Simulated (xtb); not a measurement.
C$_{2}$H$_{2}$O$_{2}$, charge -1, doublet, at a GFN2-xTB geometry of the parent state (a state made from the parent by changing its charge; the spin is typed, not shown lowest); GFN0-xTB (xtb 6.7.1).

Input for xtb:
```
$ xtb mol.xyz --gfn 0 --chrg -1 --uhf 1 --json

# file mol.xyz
6

C      0.02026430     0.75833993     0.00748046
C     -0.02026430    -0.75833993    -0.00748046
O      1.03960208     1.38537393     0.03158832
H     -0.97907997     1.22841153    -0.00597192
O     -1.03960208    -1.38537393    -0.03158832
H      0.97907997    -1.22841153     0.00597192
```

Output, abridged:

```
   ID    Z sym.   atoms
    1    6 C      1, 2
    2    8 O      3, 5
    3    1 H      4, 6

           -------------------------------------------------
          |                Calculation Setup                |
           -------------------------------------------------

           -------------------------------------------------
          |                 G F N 0 - x T B                 |
           -------------------------------------------------

          ...................................................
          :                      SETUP                      :
          :.................................................:
          :  # basis functions                  20          :
          :  # atomic orbitals                  20          :
          :  # shells                           12          :
          :  # electrons                        23          :
          :  electronic temp.          300.0000000     K    :
          :  accuracy                    1.0000000          :
          :  -> integral cutoff          0.2500000E+02      :
          :  -> integral neglect         0.1000000E-07      :
          ...................................................

         :::::::::::::::::::::::::::::::::::::::::::::::::::::
         ::                     SUMMARY                     ::
         :::::::::::::::::::::::::::::::::::::::::::::::::::::
         :: total energy             -13.279333379783 Eh    ::
         :: gradient norm              0.192848487043 Eh/a0 ::
         :: HOMO-LUMO gap              2.929969333969 eV    ::
         ::.................................................::
         :: H0 energy                -12.128220591693 Eh    ::
         :: repulsion energy           0.118716377926 Eh    ::
         :: electrostat energy        -1.243726721058 Eh    ::
         :: -> Gsolv                   0.000000000000 Eh    ::
         ::    -> Gsasa                0.000000000000 Eh    ::
         ::    -> Gshift               0.000000000000 Eh    ::
         :: dispersion energy         -0.001240312828 Eh    ::
         :: short-range corr.         -0.024862132130 Eh    ::
         :: add. restraining           0.000000000000 Eh    ::
         :: total charge              -1.000000000000 e     ::
         :::::::::::::::::::::::::::::::::::::::::::::::::::::

           -------------------------------------------------
          |                Property Printout                |
           -------------------------------------------------

    * Orbital Energies and Occupations

         #    Occupation            Energy/Eh            Energy/eV
      -------------------------------------------------------------
         1        2.0000           -0.6850558             -18.6413
         2        2.0000           -0.6846236             -18.6296
         3        2.0000           -0.6097049             -16.5909
         4        2.0000           -0.5915251             -16.0962
         5        2.0000           -0.5363804             -14.5957
         6        2.0000           -0.5181640             -14.1000
         7        2.0000           -0.5065664             -13.7844
         8        2.0000           -0.4855210             -13.2117
         9        2.0000           -0.4754928             -12.9388
        10        2.0000           -0.4280472             -11.6478
        11        2.0000           -0.3836651             -10.4401
        12        1.0000           -0.3187278              -8.6730 (HOMO)
        13                         -0.2110534              -5.7431 (LUMO)
        14                         -0.1249159              -3.3991
        15                         -0.0946012              -2.5742
        16                          0.0688582               1.8737
        17                          0.2384541               6.4887
        18                          0.2446589               6.6575
        19                          0.2810863               7.6487
        20                          0.5296768              14.4132
      -------------------------------------------------------------
                  HL-Gap            0.1076744 Eh            2.9300 eV
             Fermi-level            0.0000000 Eh            0.0000 eV

     #   Z          covCN         q      C6AA      α(0)
     1   6 C        2.754     0.230    24.479     8.076
     2   6 C        2.754     0.230    24.479     8.076
     3   8 O        0.856    -0.723    29.260     7.258
     4   1 H        0.923    -0.007     3.181     2.789
     5   8 O        0.856    -0.723    29.260     7.258
     6   1 H        0.923    -0.007     3.181     2.789

 Mol. C6AA /au·bohr⁶  :        584.791743
 Mol. C8AA /au·bohr⁸  :      12943.239149
 Mol. α(0) /au        :         36.246342

Wiberg/Mayer (AO) data.
largest (>0.10) Wiberg bond orders for each atom

 ---------------------------------------------------------------------------
     #   Z sym  total        # sym  WBO       # sym  WBO       # sym  WBO
 ---------------------------------------------------------------------------
     1   6 C    3.894 --     3 O    1.595     2 C    1.210     4 H    0.939
                             5 O    0.146
     2   6 C    3.894 --     5 O    1.595     1 C    1.210     6 H    0.939
                             3 O    0.146
     3   8 O    1.861 --     1 C    1.595     2 C    0.146
     4   1 H    0.997 --     1 C    0.939
     5   8 O    1.861 --     2 C    1.595     1 C    0.146
     6   1 H    0.997 --     2 C    0.939
 ---------------------------------------------------------------------------

Topologies differ in total number of bonds
Writing topology from bond orders to xtbtopo.mol

 dipole moment from electron density (au)
     X       Y       Z
   0.0000   0.0000   0.0000  total (Debye):    0.000

           -------------------------------------------------
          | TOTAL ENERGY              -13.279333379783 Eh   |
          | GRADIENT NORM               0.192848487043 Eh/α |
          | HOMO-LUMO GAP               2.929969333969 eV   |
           -------------------------------------------------

normal termination of xtb
```
